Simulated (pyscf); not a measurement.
## Routes from `[NH2][GaH2]` + `[CH2]=[CH2]`

Candidate steps break at most two bonds and form at most two. Each was searched with GFN2-xTB (tblite) first. Single points on ωB97X-D3(BJ)/def2-SVP structures (PySCF, gas phase). Energies: ωB97M-D3(BJ)/def2-TZVP, eV, from the separated reactants, singlet surface; ΔG‡ with ideal gas, 1 atm, RRHO with modes under 100 cm⁻¹ raised to 100, one conformer, R ln 2 for chiral ones without a mode under 150 cm⁻¹.

| products | type | ΔE‡ | ΔE | ΔG‡ 298 K | ΔG‡ 900 K | ν‡ (cm⁻¹) |
|---|---|---|---|---|---|---|
| H₃C–CH₂–GaH–NH₂ | addition across a multiple bond or ene-type step | 0.77 | -1.29 | 1.28 | 2.24 | 861i |
| HN=GaH + H₃C–CH₃ | concerted two-bond exchange | 2.50 | +0.98 | 2.88 | 3.80 | 1654i |

Row 1: On the reactant side the descent ends in a complex, 0.30 eV under the separated species and 0.94 eV under the saddle at ωB97X-D3(BJ)/def2-TZVP. 

Candidate without a confirmed saddle, so without a barrier here (the route may still be open):
- H₃C–CH₂–NH–GaH₂: the search reached a structure with one imaginary mode (1814i cm⁻¹), as a saddle has, but it isn't confirmed as the saddle of this step

Plain bond fissions and candidates not yet searched are not listed, and one of them may be faster. Each barrier is that of the saddle found; lower ones may exist. Elements up to Kr have no core potential and no relativistic terms here.
